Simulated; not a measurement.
**A geometry optimisation of CClF3 with PBE0-D3(BJ)/def2-SVP**

The starting geometry of this gas-phase triplet was optimised with GFN2-xTB as a singlet; its bonds are those of `FC(F)(F)Cl`.

```tsv
atom	x (Å)	y (Å)	z (Å)
C	-0.7524	0.2105	-0.2384
Cl	0.3310	0.8461	1.0156
F	-0.0599	-0.2266	-1.2767
F	-1.4724	-0.7941	0.2313
F	-1.5810	1.1507	-0.6609
```

**Question.** Predict what becomes of its bonds when it is optimised with PBE0-D3(BJ)/def2-SVP.

**Answer.** It falls apart into CF3 + Cl. Contacts that open: C1–Cl2 (1.77 → 3.43 Å).

The energy falls by 4.01 eV over 31 steps:

| step | E − E(last) (eV) |
| --- | --- |
| 1 | 4.015 |
| 4 | 0.356 |
| 8 | 0.020 |
| 11 | 0.010 |
| 14 | 0.009 |
| 18 | 0.008 |
| 21 | 0.005 |
| 24 | 0.004 |
| 28 | 0.000 |
| 31 | 0.000 |

Final geometry (Å):

```xyz
5

C    -0.8493    0.2222   -0.7449
Cl    0.8016    1.0080    2.1617
F    -0.6078   -0.5852   -1.7465
F    -0.9940   -0.4453    0.3797
F    -1.8851    0.9870   -0.9793
```

The end wasn't checked by frequencies. Open shells are spin-unrestricted. The triplet needn't be the ground state. Run with an electronic-structure code, 4.3 min on 1 thread of Intel(R) Xeon(R) 6975P-C (Granite Rapids) (shared host).
